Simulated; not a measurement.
Candidate structures and what became of them. [AlCl3]+. Multiplicity 2 throughout.

Atoms are numbered as in this geometry, which each start damages in one way:

```xyz
4

Al     0.0000     0.0000     0.0000
Cl    -1.7251    -1.0558    -0.1881
Cl     0.1158     1.8940    -0.7249
Cl     1.6093    -0.8382     0.9130
```
Charge +1, spin multiplicity 2.

Level of theory: PBE/def2-TZVP, unrestricted.

|  | start | first stationary point | final structure | point group | ΔE (kcal/mol) |
|---|---|---|---|---|---|
| A | all coordinates scaled by 1.25 | minimum | same bonds | D3h | 0.0 |
| B | all coordinates scaled by 0.88 | minimum | same bonds | D3h | 0.0 |
| C | positions of Al1 and Cl4 exchanged | saddle of order 2 (C2v; mode on Cl) | lost Al–Cl; formed Cl–Cl (bonds: 2 Al–Cl, 1 Cl–Cl) | Cs | 57.2 |
| D | bond Al1-Cl2 stretched by 0.5 A | minimum | same bonds | D3h | 0.0 |

A symmetric start tends to keep its symmetry and may stop on a saddle point; such points were followed down their imaginary modes. ΔE is the electronic energy of the final structure above the lowest one found. Bonds are judged by distance (1.2 times the sum of covalent radii, 1.32 for bridging hydrogen, 1.5 where pieces are held stiffly; atoms across a flat four-ring of two O, N, S or halogen bridges, and doubly bridged s-block atoms, are not joined). A few starts can't show that the lowest structure is among them.
